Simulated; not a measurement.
## Relative stability

Two relaxed structures of C2H3S2 (charge -1), singlet (PBE0-D4/def2-TZVPD; forces vanish, vibrations not checked).

A:

C1  (0.030, 0.693, 0.113)
C2  (-0.058, -0.805, -0.100)
S3  (1.087, -1.745, 0.695)
S4  (-1.263, -1.345, -1.140)
H5  (0.471, 0.925, 1.085)
H6  (-0.951, 1.161, 0.007)
H7  (0.684, 1.115, -0.659)
(Å)

B:

```
atom    x (Å)    y (Å)    z (Å)
  C1   0.0692   0.7768   0.1367
  C2  -1.4690  -1.5183  -0.9436
  S3   1.5175  -1.7717   0.6113
  S4  -0.1920  -1.0146  -0.2082
  H5   0.1644   0.9072   1.2150
  H6  -0.7993   1.2990  -0.2638
  H7   0.9943   1.0875  -0.3496
```

Computed with an electronic-structure code (basis: def2-TZVPPD); correlated methods freeze the cores. B3LYP uses VWN-RPA correlation.

**Question.** Which structure is lower at CCSD(T), and by how much? (An estimate is asked for; the value comes from the calculation.)

**Answer.** Computed: A, by 441.2 kJ/mol (electronic energy, against the other). By their contacts, A is C₂H₃S₂ ([CH3][C]([S])[S]), total charge -1 and B is C₂H₃S₂ ([C][S]([CH3])[S]), total charge -1.

All methods give the same order:

| method | E(B) − E(A) (kJ/mol) |
| --- | --- |
| PBE-D4 | 414.8 |
| r2SCAN-D4 | 425.6 |
| PBE0-D4 | 440.5 |
| B3LYP-D4 | 438.6 |
| wB97M-V | 449.6 |
| HF | 481.7 |
| MP2 | 459.3 |
| CCSD | 452.6 |
| CCSD(T) | 441.2 |

The T1 diagnostic stays at or below 0.029.

Labels in which every atom is bracketed show which atoms are joined, not bond orders.

For scale, one of the runs: CCSD(T)/def2-TZVPPD, 227 basis functions, launched by `dft run in.yaml --threads 2 --pin off --events-out ev --progress --plain --max-ram 4352MiB`. Hardware: 2 CPU threads of an Arm Neoverse V1, shared host. Wall time 2.5 min; peak host memory 3.6 GiB.
